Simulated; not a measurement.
Born–Oppenheimer molecular dynamics of BClH4O (7 atoms, charge 0, multiplicity 1). It starts at the highest image of a converged band, a first-order saddle point between two minima.

The calculation used RKS r2SCAN/def2-SVP.

| Quantity | Value |
| --- | --- |
| ensemble | NVE (velocity Verlet) |
| time step | 0.5 fs |
| steps asked | 200 |
| starting velocities drawn for | 100 K |
| seed | 10559 |

Frames 1 fs apart, positions in Å, forces in eV/Å.

Velocities at 80 fs (Å/ps):

```
B 2.66 6.42 -6.93
O -0.68 -0.53 6.75
H -2.75 -5.96 12.80
H -2.00 -3.08 11.97
Cl -0.98 -0.96 -0.50
H 19.31 -4.15 -10.38
H 2.19 -13.59 -29.87
```

```xyz
7
Properties=species:S:1:pos:R:3:forces:R:3 time_fs=80 energy_less_start_eV=-0.133 T=306
B 0.035 0.437 -0.550 0.67 -0.76 -0.15
O -0.251 -0.085 2.037 1.81 0.99 -0.01
H -0.907 -0.714 1.785 -0.83 -0.92 -0.42
H 0.859 -0.425 -0.826 -0.03 0.37 0.29
Cl -1.584 -0.186 -0.635 -0.75 0.25 -0.46
H 0.362 1.567 -0.349 -0.36 0.24 0.01
H 0.519 -0.297 1.462 -0.50 -0.18 0.74
7
Properties=species:S:1:pos:R:3:forces:R:3 time_fs=81 energy_less_start_eV=-0.108 T=268
B 0.038 0.443 -0.557 0.52 -0.95 -0.09
O -0.251 -0.085 2.043 2.09 0.39 -0.73
H -0.914 -0.724 1.796 -0.48 -0.54 -0.25
H 0.857 -0.426 -0.813 0.00 0.34 0.24
Cl -1.585 -0.187 -0.635 -0.62 0.34 -0.46
H 0.380 1.564 -0.359 -0.38 0.38 0.01
H 0.517 -0.311 1.436 -1.13 0.05 1.28
7
Properties=species:S:1:pos:R:3:forces:R:3 time_fs=82 energy_less_start_eV=-0.098 T=252
B 0.041 0.448 -0.564 0.33 -1.01 0.01
O -0.250 -0.085 2.050 1.55 -0.36 -1.16
H -0.925 -0.739 1.804 0.12 0.11 0.02
H 0.855 -0.425 -0.797 0.08 0.25 0.18
Cl -1.587 -0.188 -0.636 -0.48 0.42 -0.46
H 0.394 1.565 -0.369 -0.40 0.44 -0.01
H 0.506 -0.325 1.423 -1.21 0.15 1.43
7
Properties=species:S:1:pos:R:3:forces:R:3 time_fs=83 energy_less_start_eV=-0.105 T=262
B 0.045 0.453 -0.571 0.14 -0.92 0.11
O -0.248 -0.086 2.055 0.62 -0.88 -1.14
H -0.935 -0.753 1.813 0.60 0.67 0.26
H 0.854 -0.420 -0.780 0.19 0.13 0.11
Cl -1.588 -0.189 -0.637 -0.33 0.49 -0.46
H 0.404 1.570 -0.380 -0.44 0.41 -0.04
H 0.483 -0.337 1.423 -0.77 0.11 1.16
7
Properties=species:S:1:pos:R:3:forces:R:3 time_fs=84 energy_less_start_eV=-0.114 T=276
B 0.049 0.456 -0.578 -0.04 -0.74 0.22
O -0.246 -0.086 2.060 -0.44 -0.95 -0.62
H -0.939 -0.761 1.824 0.76 0.94 0.39
H 0.854 -0.415 -0.761 0.29 0.00 0.05
Cl -1.589 -0.189 -0.638 -0.19 0.54 -0.46
H 0.410 1.578 -0.391 -0.49 0.29 -0.08
H 0.453 -0.349 1.433 0.11 -0.08 0.49
7
Properties=species:S:1:pos:R:3:forces:R:3 time_fs=85 energy_less_start_eV=-0.108 T=266
B 0.053 0.459 -0.585 -0.20 -0.53 0.33
O -0.244 -0.088 2.065 -1.30 -0.56 0.22
H -0.936 -0.760 1.839 0.54 0.86 0.41
H 0.858 -0.410 -0.743 0.37 -0.10 0.01
Cl -1.591 -0.190 -0.639 -0.05 0.58 -0.46
H 0.411 1.590 -0.402 -0.54 0.14 -0.13
H 0.424 -0.361 1.449 1.18 -0.38 -0.38
7
Properties=species:S:1:pos:R:3:forces:R:3 time_fs=86 energy_less_start_eV=-0.099 T=254
B 0.056 0.461 -0.591 -0.31 -0.36 0.42
O -0.242 -0.089 2.069 -1.41 0.06 0.85
H -0.928 -0.751 1.858 -0.01 0.44 0.31
H 0.865 -0.405 -0.724 0.39 -0.14 -0.03
Cl -1.593 -0.190 -0.640 0.09 0.60 -0.46
H 0.407 1.603 -0.415 -0.57 -0.02 -0.17
H 0.406 -0.377 1.461 1.82 -0.58 -0.92
7
Properties=species:S:1:pos:R:3:forces:R:3 time_fs=87 energy_less_start_eV=-0.118 T=283
B 0.060 0.463 -0.597 -0.38 -0.28 0.50
O -0.242 -0.091 2.075 -0.45 0.56 0.76
H -0.921 -0.738 1.879 -0.72 -0.17 0.13
H 0.875 -0.402 -0.705 0.35 -0.12 -0.05
Cl -1.594 -0.190 -0.641 0.22 0.61 -0.47
H 0.397 1.615 -0.429 -0.56 -0.16 -0.21
H 0.406 -0.398 1.464 1.56 -0.45 -0.67
7
Properties=species:S:1:pos:R:3:forces:R:3 time_fs=88 energy_less_start_eV=-0.146 T=325
B 0.063 0.465 -0.603 -0.42 -0.30 0.57
O -0.241 -0.092 2.080 0.96 0.66 0.10
H -0.920 -0.726 1.902 -1.20 -0.64 -0.03
H 0.889 -0.400 -0.686 0.24 -0.02 -0.06
Cl -1.595 -0.190 -0.643 0.33 0.61 -0.48
H 0.383 1.626 -0.446 -0.53 -0.24 -0.23
H 0.419 -0.423 1.462 0.62 -0.06 0.13
7
Properties=species:S:1:pos:R:3:forces:R:3 time_fs=89 energy_less_start_eV=-0.159 T=346
B 0.065 0.467 -0.608 -0.43 -0.40 0.63
O -0.240 -0.093 2.086 1.82 0.28 -0.62
H -0.930 -0.721 1.925 -1.10 -0.64 -0.09
H 0.905 -0.398 -0.669 0.10 0.10 -0.07
Cl -1.597 -0.190 -0.644 0.44 0.59 -0.49
H 0.363 1.635 -0.465 -0.47 -0.26 -0.24
H 0.439 -0.449 1.461 -0.35 0.32 0.88
7
Properties=species:S:1:pos:R:3:forces:R:3 time_fs=90 energy_less_start_eV=-0.169 T=362
B 0.068 0.468 -0.613 -0.44 -0.55 0.67
O -0.238 -0.094 2.091 1.76 -0.37 -1.08
H -0.951 -0.721 1.947 -0.44 -0.17 -0.05
H 0.922 -0.395 -0.652 -0.05 0.23 -0.09
Cl -1.598 -0.189 -0.646 0.52 0.56 -0.49
H 0.338 1.642 -0.486 -0.38 -0.22 -0.24
H 0.455 -0.472 1.468 -0.96 0.53 1.27
7
Properties=species:S:1:pos:R:3:forces:R:3 time_fs=91 energy_less_start_eV=-0.184 T=385
B 0.069 0.469 -0.617 -0.47 -0.70 0.70
O -0.235 -0.095 2.096 1.07 -0.92 -1.12
H -0.976 -0.722 1.968 0.38 0.41 0.00
H 0.939 -0.390 -0.635 -0.19 0.34 -0.10
Cl -1.599 -0.189 -0.648 0.59 0.52 -0.49
H 0.310 1.646 -0.509 -0.28 -0.15 -0.22
H 0.463 -0.490 1.486 -1.10 0.51 1.25
```

Of the whole run (100 fs, mean temperature of the second half 518 K): The conserved energy stayed within 0.19 meV per atom of its start (net change 0.0083 meV per atom), so the integration is sound. The kinetic energy rose, since the run started high on the potential surface and went downhill. It ends in pieces (BClH2 + H2O), so much of that is their flight and rotation, not heat. A run of 0.1 ps of so small a system gives no equilibrium averages. The orbitals stay closed-shell, which can raise the energy where a bond breaks towards radicals; this wasn't checked here.

The run took 9.2 min on 1 thread of Arm Neoverse V1 (shared host), peak memory 0.11 GiB.
